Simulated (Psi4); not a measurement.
# B3LYP/aug-cc-pVDZ run of AlH5S (Al(H2S)H3)

What is the energy change on altering one bond length of AlH5S (Al(H2S)H3) at B3LYP/aug-cc-pVDZ? 

The results are computed with Psi4 1.11.

1 further run of the same task is left out (set aside as unsound or not needed).

### Step 1. The molecule

AlH5S: 7 atoms, total charge 0, spin state singlet. SMILES: `[H][Al]([H])([H])<-[SH2]`. The shape comes from GFN2-xTB, which is rough for such elements, and wasn't checked as a minimum.

Bond lengths: Al1–S2 2.471 Å, S2–H3 1.332 Å, S2–H4 1.332 Å, Al1–H5 1.563 Å, Al1–H6 1.577 Å, Al1–H7 1.563 Å. Angles: Al1–S2–H3 90.6°, Al1–S2–H4 90.1°, S2–Al1–H5 96.0°, S2–Al1–H6 92.1°, S2–Al1–H7 95.6°, H3–S2–H4 92.6°, H5–Al1–H6 118.7°, H5–Al1–H7 120.8°, H6–Al1–H7 118.6°.

### Step 2. The energy at B3LYP/aug-cc-pVDZ

The input, calc.inp:

```
memory 1.6 GB

molecule {
  Al
  S 1 2.47078
  H 2 1.332124 1 90.60356
  H 2 1.331942 3 92.62772 1 -90.12532
  H 1 1.562801 2 96.00935 4 165.71672
  H 1 1.577235 5 118.65736 2 95.73162
  H 1 1.562575 5 120.81947 6 164.03133
  symmetry c1
  no_reorient
  no_com
}

set basis aug-cc-pVDZ
set puream true
set e_convergence 1e-09
set d_convergence 1e-08
set scf_type pk
set dft_radial_points 99
set dft_spherical_points 590

e_tot, wfn = energy('b3lyp', return_wfn=True)
oeprop(wfn, 'DIPOLE', 'QUADRUPOLE', 'MAYER_INDICES', title='B3LYP')
```

Launch:

```sh
$ psi4 calc.inp calc.out -n 1
```

calc.out:

```text
[...]
  Running in c1 symmetry.
[...]
  Nuclear repulsion =   85.549489793578985
[...]
  Multiplicity = 1
[...]
  Nalpha       = 17
  Nbeta        = 17
[...]
    Number of basis functions: 99
[...]
   @RKS iter   1:  -643.56519612927787   -2.84694e-01   3.11335e-03 DIIS/ADIIS
[...]
   @RKS iter  10:  -643.64576784421945    9.09495e-13   1.45677e-09 DIIS
[...]
    Orbital Energies [Eh]
    ---------------------
    Doubly Occupied:
       1A    -88.950150     2A    -56.022164     3A     -8.013078
       4A     -5.976320     5A     -5.973275     6A     -5.968297
       7A     -4.106910     8A     -2.663977     9A     -2.657476
      10A     -2.657339    11A     -0.812555    12A     -0.502646
      13A     -0.440520    14A     -0.413174    15A     -0.321297
      16A     -0.285625    17A     -0.281596
[...]
  @RKS Final Energy:  -643.64576784421945
   => Energetics <=
    Nuclear Repulsion Energy =             85.5494897935789851
    One-Electron Energy =               -1059.7704358480311839
    Two-Electron Energy =                 367.8178043582232704
    DFT Exchange-Correlation Energy =     -37.2426261479905847
    Empirical Dispersion Energy =           0.0000000000000000
    VV10 Nonlocal Energy =                  0.0000000000000000
    Total Energy =                       -643.6457678442194492
[...]
 Multipole Moments:
 ------------------------------------------------------------------------------------
     Multipole            Electronic (a.u.)      Nuclear  (a.u.)        Total (a.u.)
 ------------------------------------------------------------------------------------
 L = 1.  Multiply by 2.5417464519 to convert [e a0] to [Debye]
 Dipole X            :         -0.9193944            1.2106816            0.2912871
 Dipole Y            :          0.8742928           -1.1546077           -0.2803150
 Dipole Z            :          1.7566972           -0.5860338            1.1706634
 Magnitude           :                                                    1.2384981
 L = 2.  Multiply by 1.3450342976 to convert [e a0^2] to [Debye ang]
 Quadrupole XX       :        -42.6484039           19.2305638          -23.4178402
 Quadrupole XY       :         -0.1795264            0.5613991            0.3818728
[...]
```

Wall time 24 s (1 thread of AMD EPYC 7R43 (Zen 3), shared host); peak memory 0.85 GiB.

### Step 3. The distorted shape: energy and gradient at B3LYP/aug-cc-pVDZ

The input, alh5s.py:

```python
import psi4

psi4.set_memory('1600 MB')
psi4.set_num_threads(1)
psi4.core.set_output_file('run.log', False)

m = psi4.geometry("""
0 1
Al    -0.30010741    -2.35762987    -1.95149371
S     -0.25847674    -2.41426496     2.71707468
H      0.96867361     1.94666357     2.80677242
H     -2.71003734    -1.84498497     2.75012599
H      2.63340894    -2.29190520    -2.28606972
H     -1.80421602     0.21472202    -2.01701052
H     -1.80160820    -4.88160478    -2.25857421
units bohr
symmetry c1
""")

psi4.set_options({
    'basis': 'aug-cc-pVDZ',
    'reference': 'rks',
    'puream': True,
    'e_convergence': 1e-09,
    'd_convergence': 1e-08,
    'scf_type': 'pk',
    'dft_radial_points': 99,
    'dft_spherical_points': 590,
})

e_tot = psi4.gradient("b3lyp")
print('gradient / Eh bohr^-1')
print(e_tot.np.round(6))
for k, v in sorted(psi4.core.scalar_variables().items()):
    print(f'{k:45s} {v:18.10f}')
```

Launch:

```sh
$ python alh5s.py
```

run.log:

```text
[...]
  Running in c1 symmetry.
[...]
  Nuclear repulsion =   82.124033391280776
[...]
  Multiplicity = 1
[...]
  Nalpha       = 17
  Nbeta        = 17
[...]
    Number of basis functions: 99
[...]
   @RKS iter   1:  -643.32622770880062   -2.88845e-01   4.08224e-03 ADIIS/DIIS
[...]
   @RKS iter  13:  -643.52285311086666   -1.50067e-11   6.03363e-09 DIIS
[...]
    Orbital Energies [Eh]
    ---------------------
    Doubly Occupied:
       1A    -88.966382     2A    -56.023311     3A     -8.022739
       4A     -5.986954     5A     -5.983832     6A     -5.977349
       7A     -4.107952     8A     -2.664784     9A     -2.658748
      10A     -2.658410    11A     -0.773108    12A     -0.455950
      13A     -0.417887    14A     -0.360008    15A     -0.315989
      16A     -0.286569    17A     -0.279936
[...]
  @RKS Final Energy:  -643.52285311086666
   => Energetics <=
    Nuclear Repulsion Energy =             82.1240333912807756
    One-Electron Energy =               -1052.9757349935978255
    Two-Electron Energy =                 364.4407775690991116
    DFT Exchange-Correlation Energy =     -37.1119290776487887
    Empirical Dispersion Energy =           0.0000000000000000
    VV10 Nonlocal Energy =                  0.0000000000000000
    Total Energy =                       -643.5228531108667767
[...]
 Multipole Moments:
 ------------------------------------------------------------------------------------
     Multipole            Electronic (a.u.)      Nuclear  (a.u.)        Total (a.u.)
 ------------------------------------------------------------------------------------
 L = 1.  Multiply by 2.5417464519 to convert [e a0] to [Debye]
 Dipole X            :          0.4118120           -0.6046832           -0.1928711
 Dipole Y            :         -1.9341470            2.3465307            0.4123837
 Dipole Z            :          1.5471277           -0.5423860            1.0047417
 Magnitude           :                                                    1.1030709
[...]
  -Total Gradient:
     Atom            X                  Y                   Z
    ------   -----------------  -----------------  -----------------
       1       -0.002609377163    -0.007563077242    -0.002164087058
       2       -0.028937725943    -0.045093054381    -0.006097747851
       3        0.015214252729     0.051379856829    -0.001842322099
       4        0.014755090744    -0.005989676802    -0.003044951652
       5       -0.008395072377     0.001008993044     0.005068767046
       6        0.004387770683    -0.003829148649     0.006243872950
       7        0.005586438085     0.010085139333     0.001834690377
[...]
```

On the terminal:

```text
gradient / Eh bohr^-1
[[-0.002609 -0.007563 -0.002164]
 [-0.028938 -0.045093 -0.006098]
 [ 0.015214  0.05138  -0.001842]
 [ 0.014755 -0.00599  -0.003045]
 [-0.008395  0.001009  0.005069]
 [ 0.004388 -0.003829  0.006244]
 [ 0.005586  0.010085  0.001835]]
CURRENT ENERGY                                   -643.5228531109
CURRENT REFERENCE ENERGY                         -643.5228531109
DD SOLVATION ENERGY                                 0.0000000000
DFT FUNCTIONAL TOTAL ENERGY                      -643.5228531109
DFT TOTAL ENERGY                                 -643.5228531109
DFT VV10 ENERGY                                     0.0000000000
DFT XC ENERGY                                     -37.1119290776
GRID ELECTRONS ALPHA                               16.9999943266
GRID ELECTRONS BETA                                16.9999943266
GRID ELECTRONS TOTAL                               33.9999886532
NUCLEAR REPULSION ENERGY                           82.1240333913
ONE-ELECTRON ENERGY                             -1052.9757349936
PCM POLARIZATION ENERGY                             0.0000000000
PE ENERGY                                           0.0000000000
SCF ITERATION ENERGY                             -643.5228531109
SCF ITERATIONS                                     13.0000000000
SCF TOTAL ENERGY                                 -643.5228531109
TWO-ELECTRON ENERGY                               364.4407775691
XC GRID RADIAL POINTS                              99.0000000000
XC GRID SPHERICAL POINTS                          590.0000000000
XC GRID TOTAL POINTS                           395807.0000000000
```

Wall time 45 s (1 thread of AMD EPYC 7R43 (Zen 3), shared host); peak memory 0.86 GiB.

### Step 4. Outcome

Level: B3LYP/aug-cc-pVDZ.

```
                                                         quantity          value
                                        first shape: total energy  -643.64577 Eh
                                       first shape: dipole moment         3.15 D
                                         first shape: HOMO energy       -7.66 eV
                                         first shape: LUMO energy       -1.08 eV
                                       first shape: HOMO–LUMO gap        6.58 eV
                                    distorted shape: total energy  -643.52285 Eh
                                   distorted shape: dipole moment         2.80 D
                                     distorted shape: HOMO energy       -7.62 eV
                                     distorted shape: LUMO energy       -5.54 eV
                                   distorted shape: HOMO–LUMO gap        2.08 eV
                        distorted shape: largest force on an atom     2.773 eV/Å
energy change with the S2–H3 bond stretched from 1.332 to 2.398 Å       3.345 eV
```

What this shows: One bond (distorted shape) is far stretched, which a spin-restricted single reference describes badly; a broken-symmetry solution may lie lower. With the S2–H3 bond stretched from 1.332 to 2.398 Å the energy rises by 3.34 eV (323 kJ/mol). The first shape isn't relaxed at this level, so the change isn't measured from a minimum. A restricted reference can't describe the breaking bond well at this length.
